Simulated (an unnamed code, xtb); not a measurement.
# Ranking isomers of C3H5FOS

8 gas-phase structures of C3H5FOS, from a drawn sample of its isomers (lower ones may exist). Each was relaxed with GFN2-xTB; where two conformers were screened, the lower at r2SCAN-D4/def2-SVP//GFN2-xTB is listed:

A. `OCC(=S)CF`, a singlet
B. `O=[S@]1C[C@H](F)C1`, a singlet
C. `O=[S@@]1CC[C@H]1F`, a singlet
D. `O=[S@]1C[C@@H](F)C1`, a singlet
E. `CS[C@H](F)C=O`, a singlet
F. `O=[S@@]1CC[C@@H]1F`, a singlet
G. `CO[C@]1(F)CS1`, a singlet
H. `CC(=S)OCF`, a singlet

**Question.** Which do you expect lowest at r2SCAN-D4/def2-SVP//GFN2-xTB, and how would the others follow?

**Answer.** Calculated order at r2SCAN-D4/def2-SVP//GFN2-xTB: H (0.000), E (0.510), A (0.543), G (0.647), D (1.840), B (1.859), C (1.865), F (1.986) eV. Less than 1 kcal/mol parts E and A; D and B; B and C, so the order within those pairs means little.

Energies above the lowest of each column, in eV; the last columns are at r2SCAN-D4/def2-SVP geometries and were run for some of them only (a dash: not run or not comparable):

| structure | GFN2-xTB | HF/STO-3G | r2SCAN-D4/def2-SVP//GFN2-xTB | r2SCAN-D4/def2-SVP | CCSD(T)/def2-SVP + ΔMP2/def2-TZVPP |
| --- | --- | --- | --- | --- | --- |
| H | 0.000 | 0.121 | 0.000 | 0.000 | 0.000 |
| E | 0.844 | 0.103 | 0.510 | 0.504 | 0.319 |
| A | 0.661 | 1.087 | 0.543 | 0.553 | – |
| G | 0.255 | 0.000 | 0.647 | 0.658 | – |
| D | 0.540 | 4.047 | 1.840 | – | – |
| B | 0.517 | 4.129 | 1.859 | – | – |
| C | 0.579 | 3.959 | 1.865 | – | – |
| F | 0.719 | 4.149 | 1.986 | – | – |

CCSD(T)/def2-SVP + ΔMP2/def2-TZVPP puts H lowest of those it was run on; HF/STO-3G picks G. Some further structures that were screened fall inside this span and aren't listed. Flexible structures stand in one conformer each, not always the lowest. Frequencies (GFN2-xTB) were run for E, H alone. ΔMP2 is the change of the MP2 energy from the smaller to the larger basis.

Over these structures GFN2-xTB departs from r2SCAN-D4/def2-SVP//GFN2-xTB by 0.657 eV on average once a common shift is removed. The r2SCAN-D4/def2-SVP//GFN2-xTB energy: about 2.3 s on a shared host (unnamed code).

Hardware used for the timed runs behind this: 2 threads of Arm Neoverse V1. The machines were shared with other jobs. The unnamed code was a development build.
